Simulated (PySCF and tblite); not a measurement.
Values are calculated unless marked as measured or tabulated.
C₃H₆O, numbered as in [CH3:1][CH2:2][CH:3]=[O:4].

Free energies: PBE0-D3(BJ)/def2-TZVP on PBE0-D3(BJ)/def2-SVP structures plus GFN2-xTB thermal terms, symmetry and mirror images included. Conformers within 4 kcal/mol (GFN2-xTB free energy) were kept, 5 at most. GIAO shieldings: PBE0/pcSseg-1. Shifts are against TMS (¹H), TMS (¹³C) at the same level. Codes: tblite and PySCF.

Torsions listed: C1–C2–C3–O4. Of a mirror pair one member is shown.

```csv
conformer,shape,symmetry,E(GFN2) kcal/mol,E(DFT) kcal/mol
1,0°,Cs,0.02,0.00
2,130°,C1 (pair),0.00,1.13
```

Problem. How much do the weights at 298.15 K and the averaged shift of H2 depend on how the conformers are weighted?

Solution. 
```csv
weighting,1 (%),2 (%),δ (ppm),rms dipole (D)
"DFT energy with thermal terms, symmetry and mirror images (full scheme)",80,20,2.24,2.75
DFT energy with symmetry and mirror images,77,23,2.23,2.75
bare DFT energy,87,13,2.26,2.73
GFN2-xTB energy with symmetry and mirror images,33,67,2.12,2.84
GFN2-xTB free energy,37,63,2.13,2.83
leading conformer alone,100,0,2.29,2.71
equal weights,50,50,2.16,2.81
"full scheme, search stopped after three starts",0,100,2.03,2.91
```

The largest departure from the full scheme, 0.21 ppm, comes with: full scheme, search stopped after three starts.

Cost: the calculation behind this (10 atoms in its input) took 30 s (wall time) on one thread of Arm Neoverse N1. The host was shared with other jobs.
